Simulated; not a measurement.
in.yaml

```yaml
crystal:
  periodic: [false, false, false]
  atoms:
    - {symbol: Ge, position_ang: [0.000000, -0.041054, 0.000000]}
    - {symbol: H, position_ang: [0.000000, 1.479338, -2.635442]}
    - {symbol: H, position_ang: [0.000000, 1.479338, 2.635442]}
basis:
  gaussian: {orbitals: cc-pVDZ}
magnetization: {spin_polarized: false, initial_magnetization: 2}
correlation: {method: fci, electrons: outside_noble_gas}
```

```sh
$ dft run in.yaml --threads 1 --pin off --events-out ev --progress --plain --max-ram 2393MiB
```

(1) Roughly how long does this take on 1 thread of Arm Neoverse V1, shared host, and how much host memory?

```
669 factors; integrals over basis functions are off by at most 1.1e-7 eV
mean field evaluation 1: about -56495.3285 eV, gradient 7.4e0 eV
mean field evaluation 2: about -56495.3378 eV, gradient 7.4e0 eV
mean field evaluation 4: about -56495.9605 eV, gradient 5.2e-1 eV
mean field evaluation 8: about -56495.9675 eV, gradient 1.3e-1 eV
mean field evaluation 16: about -56495.9679 eV, gradient 1.5e-4 eV
mean field evaluation 32: about -56497.0864 eV, gradient 7.1e-6 eV
mean field evaluation 64: about -56496.5289 eV, gradient 3.1e0 eV
mean field evaluation 96: about -56495.9679 eV, gradient 1.2e-3 eV
mean field evaluation 128: about -56496.9112 eV, gradient 3.6e-1 eV
mean field evaluation 160: about -56497.0080 eV, gradient 7.1e-2 eV
mean field evaluation 192: about -56497.0721 eV, gradient 4.6e-1 eV
mean field evaluation 224: about -56496.9365 eV, gradient 1.7e-1 eV
mean field evaluation 256: about -56495.5196 eV, gradient 8.4e0 eV
mean field evaluation 288: about -56495.9679 eV, gradient 4.6e-3 eV
mean field -56497.08639853 eV, -2076.2296300456 hartree, gradient 7.1e-6 eV, S^2 2.000000; 22 other end points of the search recorded, 0 dependent functions left out
mean field evaluation 320: about -56498.5146 eV, gradient 1.4e-4 eV
determinant -56497.04065051 eV, -2076.2279488368 hartree, with singles and doubles -56499.13951409 eV, -2076.3050806506 hartree
determinant -56496.99615150 eV, -2076.2263135282 hartree, with singles and doubles -56499.20995995 eV, -2076.3076694883 hartree
determinant -56496.89723731 eV, -2076.2226784987 hartree, with singles and doubles -56499.17015197 eV, -2076.3062065718 hartree
determinant -56495.96792312 eV, -2076.1885268324 hartree, with singles and doubles -56500.24283716 eV, -2076.3456270257 hartree
determinant -56495.66656560 eV, -2076.1774521475 hartree, with singles and doubles -56500.13841108 eV, -2076.3417894379 hartree
determinant -56495.96792312 eV, -2076.1885268324 hartree, with singles and doubles -56500.24032414 eV, -2076.3455346739 hartree
determinant -56495.66656560 eV, -2076.1774521475 hartree, with singles and doubles -56500.18782076 eV, -2076.3436052100 hartree
unrestricted determinant -56498.51463658 eV, -2076.2821168255 hartree, S^2 2.8691
14 core orbitals not correlated: weight in the atoms' cores, before any rotation towards them, 1.000 or more for the frozen orbitals, at most 0.000 for the correlated occupied ones
reference -56497.04065051 eV, -2076.2279488368 hartree; 4, 2 occupied and 19, 21 virtual orbitals, 669 factors
state -56500.68553482 eV, -2076.3618958647 hartree
14 core orbitals not correlated: weight in the atoms' cores, before any rotation towards them, 1.000 or more for the frozen orbitals, at most 0.000 for the correlated occupied ones
state -56500.68723236 eV, -2076.3619582480 hartree
Total energy: -56500.68723236 eV, -2076.3619582480 hartree
```

Answers

(1) 15 s wall and 0.17 GiB.
